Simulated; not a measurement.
A run for the program: R-CCSD(T)/aug-cc-pVDZ on CH5N (SMILES CN) with ghost functions, monomers drawn apart or pushed together.

Input:
```yaml
crystal:
  periodic: [false, false, false]
  atoms:
    - {symbol: C, position_ang: [-0.56119758, 0.33052202, 5.93804444]}
    - {symbol: N, position_ang: [0.79244038, -0.22479212, 5.95347459]}
    - {symbol: H, position_ang: [-1.22598238, -0.36286317, 5.42079807]}
    - {symbol: H, position_ang: [-0.55883446, 1.26204408, 5.37018951]}
    - {symbol: H, position_ang: [-0.98958499, 0.53712038, 6.92765146]}
    - {symbol: H, position_ang: [0.81733111, -1.10037151, 6.46192262]}
    - {symbol: H, position_ang: [1.43564702, 0.40594758, 6.41637277]}
basis:
  gaussian:
    orbitals: aug-cc-pVDZ
    ghost_atoms:
      - {symbol: C, position_ang: [-0.64296997, 0.26062258, 0.06777138]}
      - {symbol: C, position_ang: [0.54211024, -0.19981771, 0.44388338]}
      - {symbol: H, position_ang: [-0.91349106, 0.36676118, -0.97638270]}
      - {symbol: H, position_ang: [-1.39484833, 0.55139523, 0.79203356]}
      - {symbol: H, position_ang: [0.81222434, -0.30576896, 1.48926575]}
      - {symbol: H, position_ang: [1.28679951, -0.48807694, -0.28979604]}
magnetization: {spin_polarized: false}
correlation: {method: ccsd_t, electrons: outside_noble_gas}
scf: {lower_state_search: off}
```

It printed:

```
WARN dft: RAYON_NUM_THREADS=1 ignored (pool sized by the plan → 1); use --threads N
Functional definition: HF
these checks for a lower state are left out or cut short: stability, starts, cluster_reference, orbital_swaps, neighbouring_geometries, increment
integrals: 0.55 GiB planned
1473 factors; integrals over basis functions are off by at most 8.2e-4 eV
mean field: 0.39 GiB planned
mean field evaluation 1: about -2588.9588 eV, gradient 3.2e1 eV
mean field evaluation 2: about -2588.9590 eV, gradient 3.2e1 eV
mean field evaluation 4: about -2591.3373 eV, gradient 2.6e0 eV
mean field evaluation 8: about -2591.3617 eV, gradient 1.8e-4 eV
mean field -2591.36172379 eV, -95.2307868614 hartree, gradient 2.2e-6 eV, S^2 0.000000; 0 other end points of the search recorded, 0 dependent functions left out
2 core orbitals not correlated
reference -2591.36172379 eV, -95.2307868614 hartree; 7, 7 occupied and 164, 164 virtual orbitals, 1473 factors
second order -9.32529426 eV of doubles, -0.00000000 eV of singles
coupled cluster: 1.95 GiB planned
cycle   1  -9.83884277 eV  change   -5.1e-1 eV  update   6.0e-2
cycle   2  -10.08411205 eV  change   -2.5e-1 eV  update   1.8e-2
cycle   3  -10.12529971 eV  change   -4.1e-2 eV  update   7.0e-3
cycle   4  -10.12469702 eV  change    6.0e-4 eV  update   1.8e-3
cycle   5  -10.12480932 eV  change   -1.1e-4 eV  update   6.7e-4
cycle   6  -10.12487594 eV  change   -6.7e-5 eV  update   2.3e-4
cycle   7  -10.12480368 eV  change    7.2e-5 eV  update   9.0e-5
cycle   8  -10.12479013 eV  change    1.4e-5 eV  update   3.6e-5
cycle   9  -10.12478969 eV  change    4.4e-7 eV  update   1.4e-5
perturbative correction -0.29037252 eV, -0.0106709934 hartree
Total energy: -2601.77688601 eV, -95.6135370132 hartree
Checks for a lower state left out: stability, starts, cluster_reference, orbital_swaps, neighbouring_geometries, increment
```

Self-consistency was reached.

Cost: very roughly 17 core-seconds.
